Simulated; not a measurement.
Input (CCSD(T)/cc-pwCVTZ): A basis named .json is the Basis Set Exchange file of that set.

Input:
```yaml
crystal:
  periodic: [false, false, false]
  atoms:
    - {symbol: C, position_ang: [-1.14659696, 0.19791697, -0.22441083]}
    - {symbol: C, position_ang: [0.29908017, 0.28010746, 0.19941501]}
    - {symbol: O, position_ang: [1.10260842, -0.59140783, 0.04547012]}
    - {symbol: H, position_ang: [-1.30678397, 1.04312765, -0.90390711]}
    - {symbol: H, position_ang: [-1.73428594, 0.36827811, 0.68517969]}
    - {symbol: H, position_ang: [-1.36107743, -0.76000289, -0.68891824]}
    - {symbol: H, position_ang: [0.66638069, 1.21171322, 0.69385963]}
basis:
  gaussian:
    orbitals: cc-pwCVTZ.json
total_charge: 1
magnetization: {spin_polarized: true, initial_magnetization: 1}
correlation: {method: ccsd_t, electrons: outside_noble_gas}
```

Output:

```
WARN dft: RAYON_NUM_THREADS=1 ignored (pool sized by the plan → 1); use --threads N
Functional definition: HF
integrals: 1.07 GiB planned
1073 factors; integrals over basis functions are off by at most 1.2e-3 eV
mean field: 0.54 GiB planned
mean field evaluation 1: about -4148.3942 eV, gradient 3.2e1 eV
mean field evaluation 2: about -4148.3985 eV, gradient 3.2e1 eV
mean field evaluation 4: about -4153.2805 eV, gradient 4.9e0 eV
mean field evaluation 8: about -4153.9146 eV, gradient 2.8e-1 eV
mean field evaluation 16: about -4153.2777 eV, gradient 4.9e0 eV
mean field evaluation 32: about -4149.6955 eV, gradient 6.8e0 eV
mean field evaluation 64: about -4148.6864 eV, gradient 8.8e-2 eV
mean field evaluation 96: about -4151.1048 eV, gradient 4.3e-2 eV
mean field -4153.91640264 eV, -152.6536121715 hartree, gradient 5.2e-6 eV, S^2 0.776583; 3 other end points of the search recorded, 0 dependent functions left out
determinant -4153.91640264 eV, -152.6536121715 hartree, with singles and doubles -4168.96694145 eV, -153.2067092709 hartree
determinant -4151.10485342 eV, -152.5502896434 hartree, with singles and doubles -4165.73119983 eV, -153.0877979598 hartree
3 core orbitals not correlated
reference -4153.91640264 eV, -152.6536121715 hartree; 9, 8 occupied and 173, 174 virtual orbitals, 1073 factors
second order -13.87570746 eV of doubles, -0.00000000 eV of singles
coupled cluster: 1.57 GiB planned
cycle   1  -14.82568341 eV  change    -1.5e0 eV  update   2.4e-2
cycle   2  -14.87348664 eV  change   -4.8e-2 eV  update   6.3e-3
cycle   3  -14.87379865 eV  change   -3.1e-4 eV  update   3.2e-3
cycle   4  -14.87958393 eV  change   -5.8e-3 eV  update   1.8e-3
cycle   5  -14.88259162 eV  change   -3.0e-3 eV  update   1.0e-3
cycle   6  -14.88406939 eV  change   -1.5e-3 eV  update   4.0e-4
cycle   7  -14.88431530 eV  change   -2.5e-4 eV  update   1.2e-4
cycle   8  -14.88440543 eV  change   -9.0e-5 eV  update   5.7e-5
cycle   9  -14.88435259 eV  change    5.3e-5 eV  update   2.3e-5
cycle  10  -14.88435819 eV  change   -5.6e-6 eV  update   1.2e-5
perturbative correction -0.61065042 eV, -0.0224409890 hartree
Total energy: -4169.41141125 eV, -153.2230432350 hartree
```
